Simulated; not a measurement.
Scan of H3, doublet: collinear H-H-H surface. Scanned: first H-H distance and second H-H distance.

Computed with unrestricted B3LYP/cc-pVQZ.

Energy in kJ/mol above the lowest grid point; x is the first H-H distance (Å), y the second H-H distance (Å).

```
|1000125799999|
|2000125799999|
|2000125699999|
|3100124579999|
|3110123458999|
|4210112346778|
|5321111223444|
|6431111112222|
|8532111111111|
|9642211100000|
|9874322110000|
|9996543321110|
|9999865443221|
```
Scale: ten equal steps from 0.0 (start of '0') to 150.1 (end of '9'), in the order '0123456789'; the grid is unevenly spaced. Columns, left to right: x = 0.63, 0.69, 0.73, 0.82, 0.86, 0.94, 1.04, 1.10, 1.20, 1.37, 1.60, 1.76, 2.15. Rows, bottom to top: y = 0.63, 0.67, 0.73, 0.81, 0.86, 0.92, 1.00, 1.12, 1.21, 1.36, 1.60, 1.77, 2.15.

Values above 150 kJ/mol are shown as the top step.

**Question.** List the wells on the grid and the pass between the two lowest.

**Answer.** Points that lie below all their neighbours on the grid: x = 2.15, y = 0.73 on the edge of the grid (0.0 kJ/mol); x = 0.73, y = 2.15 on the edge of the grid (0.0 kJ/mol). The lowest path on the grid from the first to the second passes x = 0.94, y = 0.92 at 16.5 kJ/mol.
